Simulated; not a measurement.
Input:

```yaml
crystal:
  periodic: [false, false, false]
  atoms:
    - { symbol: B, position_ang: [0.0, 0.0, 0.0] }
    - { symbol: H, position_ang: [0.7099, 0.0, 1.1951] }
    - { symbol: O, position_ang: [1.6038, 0.0, 0.1408] }
    - { symbol: H, position_ang: [1.9037, -0.9519, -0.0141] }
    - { symbol: "N", position_ang: [-1.3423, 0.0, -0.775] }
    - { symbol: H, position_ang: [-2.0112, -0.8164, -0.6764] }
    - { symbol: H, position_ang: [-1.5914, 0.8164, -1.4036] }
basis:
  gaussian: { orbitals: def2-SVP }
hamiltonian:
  xc: cam_b3lyp
  dispersion: d4
relax:
  f_tol: 0.15
  max_steps: 25
  restrain:
    - { distance: [1, 2], at: 1.01, k: 30.0 }
    - { distance: [0, 1], at: 2.39, k: 30.0 }
    - { distance: [0, 2], at: 2.61, k: 30.0 }
```

Launched with:

```bash
$ dft run input.yaml --threads 1 --pin off --max-ram 2048MiB --backend cpu --events-out ev --progress --plain --runs-dir out
```

Hardware: 1 thread of Arm Neoverse V1, on a shared host.

**Question.** Roughly how long does this run take, and how much memory?

**Answer.** 34 s, with a peak of 0.13 GiB, for 18 ionic steps.
